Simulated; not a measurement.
Input for the program: R-PBE0/def2-TZVPPD on C2H6 (SMILES CC) with ghost functions, monomers drawn apart or pushed together. Files ending in .json are basis or fitting sets from the Basis Set Exchange.

Input:
```yaml
crystal:
  periodic: [false, false, false]
  atoms:
    - {symbol: C, position_ang: [-0.65731883, -0.04277149, 5.21383364]}
    - {symbol: C, position_ang: [0.86676914, -0.07623745, 5.27401817]}
    - {symbol: H, position_ang: [-1.04992515, -0.89874610, 4.65982484]}
    - {symbol: H, position_ang: [-1.01365030, 0.86674194, 4.72435905]}
    - {symbol: H, position_ang: [-1.09904736, -0.07013108, 6.21197163]}
    - {symbol: H, position_ang: [1.22148396, -0.98320108, 5.76738795]}
    - {symbol: H, position_ang: [1.25771416, 0.77717011, 5.83141816]}
    - {symbol: H, position_ang: [1.30269341, -0.04892851, 4.27453640]}
basis:
  gaussian:
    orbitals: def2-TZVPPD.json
    ghost_atoms:
      - {symbol: C, position_ang: [-0.65061802, 0.13229705, 0.32227154]}
      - {symbol: N, position_ang: [0.47092817, 0.11114744, 0.08739268]}
      - {symbol: H, position_ang: [-1.69294343, 0.15183990, 0.54699430]}
hamiltonian:
  xc: {name: PBE0}
scf: {lower_state_search: off}
```

Program output:

```
WARN dft: RAYON_NUM_THREADS=1 ignored (pool sized by the plan → 1); use --threads N
Functional definition: PBE0
these checks for a lower state are left out or cut short: stability, starts, cluster_reference, orbital_swaps, neighbouring_geometries, increment
integrals: 0.13 GiB planned
1087 factors; their error is unknown
mean field: 1.32 GiB planned
mean field evaluation 1: about -2163.5186 eV, gradient 5.4e1 eV
mean field evaluation 2: about -2160.9241 eV, gradient 6.0e1 eV
mean field evaluation 4: about -2170.1860 eV, gradient 5.8e-1 eV
mean field evaluation 8: about -2170.1654 eV, gradient 2.5e-2 eV
mean field -2170.16540553 eV, -79.7521076623 hartree, gradient 4.9e-7 eV, S^2 0.000000; 0 other end points of the search recorded, 0 dependent functions left out
reference -2170.16543386 eV, -79.7521087034 hartree; 9, 9 occupied and 258, 258 virtual orbitals, 1087 factors
Total energy: -2170.16543386 eV, -79.7521087034 hartree
Checks for a lower state left out: stability, starts, cluster_reference, orbital_swaps, neighbouring_geometries, increment
```

The run converged.

Cost: about 1.7 core-seconds (a rough figure).
